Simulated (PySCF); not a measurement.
The same groups moved round the core (propene methyl). Isolated molecules, 0 K electronic values unless said otherwise. One relaxed conformer stands for each flexible species; it need not be the lowest. Strings in code marks are SMILES.

The S1–T1 gap (TDA) from two functionals at the same geometries (PBE0-D3(BJ)/def2-TZVP), both in PySCF: PBE-D3(BJ)/def2-TZVP and M06-2X/def2-TZVP. Excitations are Tamm–Dancoff values on a coarser integration grid. The basis has no diffuse functions, so Rydberg states are missing or too high.

| species | PBE-D3(BJ)/def2-TZVP (eV) | M06-2X/def2-TZVP (eV) |
|---|---|---|
| `C=C(C)C` | 2.01 | 2.72 |
| `C=CCC` (C–C–C–C torsion 120°) | 2.45 | 3.08 |
| `C/C=C/C` | 2.28 | 2.93 |

Over these rows, drawn at random from the members with no instability flagged (it was tested for open shells, ions and some series alone), PBE minus M06-2X: mean -0.66 eV, from -0.71 eV to -0.64 eV.
